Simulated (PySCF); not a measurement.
Level of theory: PBE-D3(BJ)/def2-TZVP // TPSSh-D3(BJ)/def2-TZVP in PySCF. Gas-phase values, no solvent. One relaxed conformer stands for a flexible species; it need not be the lowest. Excitations are Tamm–Dancoff values on a coarser integration grid. The basis has no diffuse functions, so Rydberg states are missing or too high.

Reference species (SMILES): `C=[OH+]` (charge +1, multiplicity 1).

| Item | Result |
|---|---|
| LUMO | -11.37 eV |
| S1 excitation (TDA) | 5.84 eV |

Changed species: `[H]/[O+]=C\B(O)O` (X = borono, proton added; the reference has X = H, proton added).

Problem. Predict the effect on the LUMO and S1 excitation (TDA).

Solution. the LUMO rises by 1.05 eV, to -10.32 eV; the S1 excitation (TDA) falls by 2.85 eV, to 2.99 eV.
